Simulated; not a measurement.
Lattice parameter c of B (model structure, started from the dhcp type, P6₃/mmc, No. 194, 4 atoms in the cell) at several levels of theory

No measured value is used here. At all three levels the relaxed structure is no longer close-packed but a stack of flat triangular boron sheets (a about 1.7 Å), four to the cell along c. So c measures the wide gaps between weakly bound sheets, not bonds, and is soft: the PBE value, without a dispersion term, is only rough.

```json
[
 {"level (code)": "PBE", "value (Å)": "17.901"},
 {"level (code)": "PBEsol", "value (Å)": "13.994"},
 {"level (code)": "PBE-D3(BJ)", "value (Å)": "13.514"}
]
```

The program's density-functional and Hartree–Fock values are scalar-relativistic unless marked +SOC, with PAW data made under PBE.

A model structure was made by putting elements into a prototype or built by hand; it is no filed structure, need not be a known phase, and can be a saddle point held by its symmetry.

The program is a code for electronic structure.
